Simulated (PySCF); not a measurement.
Level sweep

1-pentyne, C5H8.
SMILES: `C#CCCC`

PySCF, dipoles from the SCF density, polarisabilities from static response with core orbitals frozen. The structure is a single PBE0-D3(BJ)/def2-SVP conformer in the gas phase; no vibrational or solvent corrections.

The anisotropy is √(½[(α1 − α2)² + (α2 − α3)² + (α3 − α1)²]).

| level | μ (D) | α (au) | anisotropy (au) |
| --- | --- | --- | --- |
| CAM-B3LYP/def2-SVPD | 0.847 | 60.47 | 31.11 |
| wB97X-D/def2-SVPD | 0.871 | 60.70 | 31.02 |
| LC-wPBE/def2-SVPD | 0.844 | 58.75 | 29.88 |
| PBE0/6-31G* | 0.758 | 49.10 | 34.18 |
| PBE0/6-31+G* | 0.871 | 56.15 | 33.62 |
| PBE0/def2-SVP | 0.832 | 51.74 | 34.45 |
| PBE0/aug-cc-pVDZ | 0.924 | 62.51 | 33.11 |
| PBE0/def2-TZVP | 0.903 | 58.80 | 34.33 |
| PBE0/def2-TZVPD | 0.918 | 62.41 | 32.88 |

The dipole runs from 0.76 D (PBE0/6-31G*) to 0.92 D (PBE0/aug-cc-pVDZ). No reference polarisability is at hand; against PBE0 in the largest diffuse basis at hand (def2-TZVPD) the other PBE0 rows deviate by 6-31G* -21%, 6-31+G* -10%, def2-SVP -17%, aug-cc-pVDZ 0%, def2-TZVP -6%. With PBE0 the polarisability is 53.21 au without diffuse functions (mean of 6-31G*, def2-SVP and def2-TZVP) and 60.36 au with them (mean of 6-31+G*, aug-cc-pVDZ and def2-TZVPD).

Time and hardware: 9 timed runs behind this (inputs of 13 atoms) needed 7.3 to 68 s of wall time each (median 22 s), on one thread (processor not recorded). For example: TDDFT PBE0/6-31G*, 7.3 s; TDDFT PBE0/def2-SVP, 9.4 s; TDDFT PBE0/aug-cc-pVDZ, 20 s; TDDFT PBE0/def2-TZVPD, 32 s; TDDFT wB97X-D/def2-SVPD, 47 s; TDDFT CAM-B3LYP/def2-SVPD, 68 s. Each time covers all that its run computed.
